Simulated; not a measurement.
Job for the program: R-B3LYP/def2-TZVPPD on ClFH2O (a complex). Files ending in .json are basis or fitting sets from the Basis Set Exchange.

Input:
```yaml
crystal:
  periodic: [false, false, false]
  atoms:
    - {symbol: O, position_ang: [-0.32912048, 0.46415497, 0.02710747]}
    - {symbol: H, position_ang: [-0.71488718, -0.33334068, -0.35451210]}
    - {symbol: H, position_ang: [0.54676287, 0.55023295, -0.36768104]}
    - {symbol: F, position_ang: [0.38844905, -0.50245877, 3.96601233]}
    - {symbol: Cl, position_ang: [0.08508484, -0.09257964, 2.37571159]}
basis:
  gaussian:
    orbitals: def2-TZVPPD.json
hamiltonian:
  xc: {name: B3LYP}
scf: {lower_state_search: off}
```

It printed:

```
WARN dft: RAYON_NUM_THREADS=2 ignored (pool sized by the plan → 2); use --threads N
Functional definition: B3LYP
these checks for a lower state are left out or cut short: stability, starts, cluster_reference, orbital_swaps, neighbouring_geometries, increment
integrals: 0.06 GiB planned
833 factors; their error is unknown
mean field: 0.58 GiB planned
mean field evaluation 1: about -17315.3031 eV, gradient 5.8e1 eV
mean field evaluation 2: about -17300.8643 eV, gradient 1.0e2 eV
mean field evaluation 4: about -17320.2505 eV, gradient 9.3e0 eV
mean field evaluation 8: about -17320.4095 eV, gradient 2.7e-1 eV
mean field evaluation 16: about -17320.4096 eV, gradient 2.3e-6 eV
mean field -17320.40956746 eV, -636.5133114089 hartree, gradient 2.5e-6 eV, S^2 0.000000; 0 other end points of the search recorded, 0 dependent functions left out
reference -17320.40984558 eV, -636.5133216297 hartree; 18, 18 occupied and 147, 147 virtual orbitals, 833 factors
Total energy: -17320.40984558 eV, -636.5133216297 hartree
Checks for a lower state left out: stability, starts, cluster_reference, orbital_swaps, neighbouring_geometries, increment
```

Self-consistency was reached.

Cost: very roughly 1.5 core-seconds.
